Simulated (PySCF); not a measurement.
# Identify the compound

The spectra below were simulated for a compound C$_{4}$H$_{9}$NO.

1H NMR (500 MHz, computed): δ 4.70 (br, 1H), 4.46 (br, 1H), 1.98 (sept, 1H), 1.17 (d, 6H).

13C{1H} NMR (computed): δ 177.4 (C), 38.0 (CH), 21.9 (CH3, 2C).

[PySCF 2.14: NMR shieldings at PBE0/pcSseg-1/GIAO; geometry: GFN2-xTB; single conformer; rapidly exchanging positions averaged; non-relativistic; in vacuum]

Chemical shifts δ = σref − σ; 1H, 13C vs TMS, all at this level.

Question: What is the structure?

Answer: 
Rings plus π bonds: 1 (no ring in the answer). 3 carbon signals for 4 carbons: some carbons are equivalent by symmetry or fast rotation. Carbon types of the structure: 1 × C, 1 × CH, 2 × CH3, leaving 2 H on heteroatoms. δC 177.4: amide carbonyl carbon; it is a carbonyl in resonance with an O or N lone pair, the region of acids, esters and amides. δC 38.0: sp3 CH α to a carbonyl; α to the electron-withdrawing carbonyl group. δC 21.9: methyl carbon; aliphatic region, no heteroatom directly attached. δH 4.70, 4.46: hydrogen on an amide-type nitrogen; exchangeable, gas-phase position. δH 1.98: hydrogen on an sp3 CH α to a carbonyl; α to C=O. δH 1.17: hydrogen on a methyl carbon.

Structure: SMILES CC(C)C(N)=O.

This is the structure that produced the data.

OH and NH positions are those of a molecule without intermolecular hydrogen bonds; in solution they move with solvent, concentration and temperature, and exchange usually removes their couplings. Rotation about the amide-type C–N bond is slow at room temperature, so the two groups on nitrogen are listed apart. Shifts are as computed. Against solution values, carbons near 30 ppm lie about +3 ppm off and those near 130 ppm about +5 ppm. Of 246 compounds with measured shifts, 49 miss one by over three times the rms of a fit or turn the order of signals round; such compounds aren't used in these exercises. The C=O carbon of an acid or of an amide with N–H lies up to 10 ppm further downfield in solution, through hydrogen bonding that the calculation lacks. Multiplicities follow the n + 1 count of equivalent neighbours, as no J values were calculated; m marks all less simple cases, F and P coupling included.

Time and hardware: the PBE0/pcSseg-1 NMR shielding run behind this (15 atoms in its input) took 15 s of wall time on one thread of Intel Xeon at 2.3 GHz, with a peak memory of 0.77 GiB. The host was shared with other jobs.
